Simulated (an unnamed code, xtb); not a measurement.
**Ligand exchange: C3H5F + BH2(NH2) → C3H7N + BH2F**

Gas-phase species: C3H5F (allyl fluoride) `C=CCF`, singlet; BH2(NH2), singlet; C3H7N (allylamine) `C=CCN`, singlet; BH2F `BF`, singlet. The partners trade F for NH2: C–F and B–NH2 bonds give way to C–NH2 and B–F.

Shapes, held fixed at every level: PBE0-D4/def2-TZVP. Flexible molecules stand in one conformer, not always the lowest. Programs: unnamed code, xtb 6.7.1. Electronic energies: no zero-point or thermal term.

```csv
level,kind,ΔE (kJ/mol),less CCSD(T)/CBS estimate
GFN1-xTB,semi-empirical,+20.0,+22.1
r2SCAN-D4/def2-TZVPP,meta-GGA,+7.6,+9.7
B3LYP-D4/def2-TZVPP,global hybrid,+6.4,+8.5
PBE0-D4/def2-TZVPP,global hybrid,+5.8,+7.9
wB97M-V/def2-TZVPP,range-separated hybrid,+4.6,+6.7
CCSD(T)/def2-TZVPP,coupled cluster or CI,-2.1,0.0
CCSD/def2-TZVPP,coupled cluster or CI,-2.8,-0.7
CCSD(T)/CBS estimate,coupled cluster or CI,-2.1,0.0
```

The highest level, CCSD(T)/CBS estimate, gives ΔE = -2.1 kJ/mol; the levels span -2.8 to +20.0. That is about zero within the method's error. They disagree on the sign: 5 of 8 are positive. The column of differences is taken from that level and isn't an error. No measured value is set beside it here. The CBS estimate extrapolates MP2 from def2-TZVPP and def2-QZVPP and adds CCSD(T) − MP2 in the triple-zeta set, cores frozen.

Hardware: 40 runs behind this, on 1 to 2 threads of various AMD EPYC, Arm Neoverse and Intel Xeon processors (where recorded). The unnamed code was a development build.
